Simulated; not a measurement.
**CH₄OSi (built from SMILES O=C[SiH3]): search for a transition state**

Aim: find the saddle point of a 1,3-hydrogen shift that is to form H1–O5 and break H1–Si2, prove it by its vibrations, and relax downhill on both sides to see what it joins.

Method: PBE0-D4, def2-SVP first, then def2-TZVP; program: unnamed code, Gaussian basis.

52 further runs of the same task are left out: 52 set aside as unsound or not needed.

## (1) The starting structure

The guess: 7 atoms, charge 0, spin multiplicity 1.

Atoms are counted from 1 here; the program's logs count them from 0.

Bond lengths: H1–O5 1.259 Å, Si2–C3 1.752 Å, Si2–H6 1.476 Å, Si2–H7 1.450 Å, C3–H4 1.072 Å, C3–O5 1.398 Å. Angles: C3–Si2–H6 119.9°, C3–Si2–H7 125.7°, H6–Si2–H7 113.8°, Si2–C3–H4 137.9°, Si2–C3–O5 106.0°, H4–C3–O5 115.9°, H1–O5–C3 88.0°.

Geometry (Å):

```mol
CH4OSi
  3D, bonds by distance, orders not assigned

  7  6  0  0  0  0  0  0  0  0999 V2000
   -0.9296   -0.4207    0.8289 H   0  0
    0.7440   -0.4887   -0.0388 Si  0  0
   -0.3785    0.7912   -0.4532 C   0  0
   -0.4419    1.5967   -1.1582 H   0  0
   -1.5178    0.5722    0.3260 O   0  0
    0.4626   -1.3712    1.1098 H   0  0
    2.0613   -0.6796   -0.6146 H   0  0
  1  5  8  0
  2  3  8  0
  2  6  8  0
  2  7  8  0
  3  4  8  0
  3  5  8  0
M  END
```

Distances that are to change: H1–O5 1.26 Å, H1–Si2 1.89 Å.

## (2) Relaxing the guess with the reacting distances held

The input, hold/in.yaml:

```yaml
crystal:
  periodic: [false, false, false]
  atoms:
    - {symbol: H, position_ang: [-0.929600, -0.420700, 0.828900]}
    - {symbol: Si, position_ang: [0.744000, -0.488700, -0.038800]}
    - {symbol: C, position_ang: [-0.378500, 0.791200, -0.453200]}
    - {symbol: H, position_ang: [-0.441900, 1.596700, -1.158200]}
    - {symbol: O, position_ang: [-1.517800, 0.572200, 0.326000]}
    - {symbol: H, position_ang: [0.462600, -1.371200, 1.109800]}
    - {symbol: H, position_ang: [2.061300, -0.679600, -0.614600]}
basis:
  gaussian: {orbitals: def2-SVP}
hamiltonian: {xc: pbe0, dispersion: d4}
relax: {f_tol: 0.08, max_steps: 120, escape_saddle: false, constraints: [{distance: [0, 4]}, {distance: [0, 1]}]}
```

Launch:

```
$ dft run in.yaml --threads 2 --pin off --events-out ev --progress --plain --max-ram 4352MiB
```

Further steps of the session: Force constants to start from; Saddle search in the small basis; Saddle search in triple zeta; Checking the order of the point; Relaxing after a step of 0.30 Å one way along the mode; Relaxing after a step of 0.30 Å the other way along the mode.

Before running it: what results should come out? Wanted: imaginary mode; barrier from the start side; barrier from the end side; energy of the step; pairs that change; zero-point energy at the saddle.

**Answer**, as computed:

```
                       quantity                                                         value
                 imaginary mode                                                     672i cm⁻¹
    barrier from the start side                                                  3.9 kcal/mol
      barrier from the end side                                                 30.0 kcal/mol
             energy of the step                                                -26.0 kcal/mol
              pairs that change  H1–O5 formed, Si2–H6 formed, H1–Si2 lengthened, H1–H6 broken
zero-point energy at the saddle                                                      1.105 eV
```

**Reading.** The point has a single imaginary mode (672i cm⁻¹), as a transition state must. The two relaxations end on the structures that were planned. At PBE0-D4/def2-TZVP the electronic barrier is 3.9 kcal/mol, about 7 kT at 298 K, and the step runs 26.0 kcal/mol downhill. A step off the saddle overshot and began above it in energy, so the link to its end is likely but not proven. Lower complexes than these ends may exist.

Run times: 60 of the runs behind this (inputs of 7 atoms) needed 0.85 to 52 s of wall time each (median 3.3 s), on 2 threads (processor not recorded). For example: PBE0-D4/def2-TZVPP (3 runs), 1.8 to 1.9 s each; PBE0-D4/def2-SVP (2 runs), 14 to 28 s each; PBE0-D4/def2-TZVP (2 runs), 26 to 36 s each; PBE0-D4/def2-TZVP vibrational analysis (3 runs), 51 to 52 s each. Each time covers all that its run computed. The program was a development build.
